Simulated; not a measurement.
The gradient vanishes at this geometry of SO2.

```xyz
3

S      0.0000     0.0000     0.0000
O      0.0000     0.0000     1.4820
O      0.0000     0.0000    -1.4820
```
Charge 0, spin multiplicity 1.

Task: Minimum or saddle, according to PBE/def2-TZVP, restricted?

Result: Saddle of order 2, 659i, 659i cm⁻¹. Harmonic wavenumbers (cm⁻¹): 659i, 659i, 870, 1219. The lowest imaginary mode moves mainly O2, O3, S1. Stepping along it and relaxing lowers the energy by 55.9 kcal/mol: the bonds are kept, in a shape that is bent, 119° (that point against this one: sorted bond angles differing by up to 61°), and the point group is then C2v (minimum).
